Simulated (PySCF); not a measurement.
Structure problem from calculated spectra and properties.

Formula: C4H5O2; charge -1.

| Property | Result |
| --- | --- |
| 1H NMR | chemical shifts (computed TMS as zero) by class: 5.82 (1 H), 4.51 (1 H), 1.97 (3 H) ppm [GIAO KT3/pcSseg-2] |
| Rotational structure | rotational constants A, B, C: 5.385, 3.655, 2.210 GHz [PBE0-D3(BJ)/def2-SVP] |
| 13C NMR | chemical shifts (computed TMS as zero) by class: 159.8 (1 C), 156.9 (1 C), 104.5 (1 C), 26.1 (1 C) ppm [GIAO KT3/pcSseg-2] |
| NMR, other nuclei | isotropic shieldings of nuclei other than C and H, by class: 1 (1 O), 36 (1 O) ppm [GIAO KT3/pcSseg-2] |
| Couplings | largest of the computed one-bond spin–spin couplings (means over like bonds): 13C–1H +172.1, 13C–1H +152.2, 13C–1H +130.6 (×3), 13C–13C +74.9, 13C–13C +52.2, 13C–13C +43.7, 17O–13C +29.6, 17O–13C +29.3 Hz [B3LYP/pcJ-1, spin–dipole term left out] |

Gas-phase values; electronic properties from PySCF, density fitting. Levels stand in brackets. Isolated species at its PBE0-D3(BJ)/def2-SVP geometry (one conformer only). The geometry's basis has no diffuse functions, a weakness for an anion. The HOMO energy is positive, so at this level the finite basis confines the outermost electrons. No diffuse functions stand in pcJ-1 and pcSseg-2, which bears on an anion's orbital energies. Each NMR value is the plain mean over a class of atoms that symmetry, rotation or inversion makes alike.

Task: Propose a structure and show how it fits.

Result: Numbering: `[CH2:1]=[C:2]([CH3:3])[C:4](=[O:5])[O-:6]`. 4 carbons fall into 4 classes; from least to most shielded: carboxylate carbon [C4] (159.8 ppm), fully substituted alkene carbon [C2] (156.9 ppm), terminal =CH2 carbon [C1] (104.5 ppm), allylic carbon [C3] (26.1 ppm). Hydrogen classes from least to most shielded: 1 H on a terminal =CH2 carbon, C1 (5.82 ppm), 1 H on a terminal =CH2 carbon, C1 (4.51 ppm), 3 H on an allylic carbon, C3 (1.97 ppm, a mean of values up to 1.3 ppm apart in this geometry). The other shieldings belong to: 1 ppm, carboxylate oxygen [O5]; 36 ppm, carboxylate oxygen [O6]. The couplings run between: +172.1 Hz, terminal =CH2 carbon [C1] and its hydrogen; +152.2 Hz, terminal =CH2 carbon [C1] and its hydrogen; +130.6 Hz, allylic carbon [C3] and its hydrogen (with 2 like pairs); +74.9 Hz, terminal =CH2 carbon [C1] and fully substituted alkene carbon [C2]; +52.2 Hz, fully substituted alkene carbon [C2] and carboxylate carbon [C4]; +43.7 Hz, fully substituted alkene carbon [C2] and allylic carbon [C3]; +29.6 Hz, carboxylate oxygen [O5] and carboxylate carbon [C4]; +29.3 Hz, carboxylate oxygen [O6] and carboxylate carbon [C4]. By its constants the optimised geometry is an asymmetric top. Structure: `C=C(C)C(=O)[O-]`. Computed isomers that give other values at the same levels: `C/C=C\C(=O)[O-]` (rotational constant A: 8.046 GHz; this holds for the one conformer computed); `C=CCC(=O)[O-]` (rotational constant A: 8.559 GHz; this holds for the one conformer computed); `O=C([O-])C1CC1` (rotational constant A: 7.709 GHz; this holds for the one conformer computed). The assignments are read from this structure; whether some other isomer fits the data as well wasn't checked.

Shape of the structure used: `[CH2:1]=[C:2]([CH3:3])[C:4](=[O:5])[O-:6]`: C1–C2–C4–O5 -175°.

Wall time of the runs with 11 atoms in the input: B3LYP/pcJ-1 indirect spin-spin coupling, 21 s; KT3/pcSseg-2 NMR shielding, 53 s; PBE0-D3(BJ)/def2-SVP geometry optimisation (4 runs), 52 to 73 s each. They ran on one thread of Arm Neoverse N1 (where recorded). Each time covers all that its run computed. Some hosts were shared with other jobs, which can slow a run.
